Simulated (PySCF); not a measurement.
Isomers of C4H8. Gas-phase values, no solvent. One relaxed conformer stands for each flexible species; it need not be the lowest. Strings in code marks are SMILES.

The brightest of the four lowest singlets (TDA) from two functionals at the same geometries (CAM-B3LYP-D3(BJ)/def2-TZVP), both in PySCF: PBE-D3(BJ)/def2-TZVP and CAM-B3LYP-D3(BJ)/def2-TZVP. Excitations are Tamm–Dancoff values on a coarser integration grid. The basis has no diffuse functions, so Rydberg states are missing or too high.

```json
[
 {"species": "`C(=C)CC` (C–C–C–C torsion 120°)", "PBE-D3(BJ)/def2-TZVP (eV)": "7.54"},
 {"species": "`C=C(C)C`", "PBE-D3(BJ)/def2-TZVP (eV)": "7.53"},
 {"species": "`C/C=C/C`", "PBE-D3(BJ)/def2-TZVP (eV)": "7.60"},
 {"species": "`C/C=C\\C`", "PBE-D3(BJ)/def2-TZVP (eV)": "7.72"}
]
```

**Question.** What does CAM-B3LYP-D3(BJ)/def2-TZVP give for each?

**Answer.** 
- `C(=C)CC` (C–C–C–C torsion 120°): 7.88
- `C=C(C)C`: 7.78
- `C/C=C/C`: 7.81
- `C/C=C\C`: 7.95
Over these rows, drawn at random from the members with no instability flagged (it was tested for open shells, ions and some series alone), PBE minus CAM-B3LYP-D3(BJ): mean -0.26 eV, from -0.34 eV to -0.21 eV.
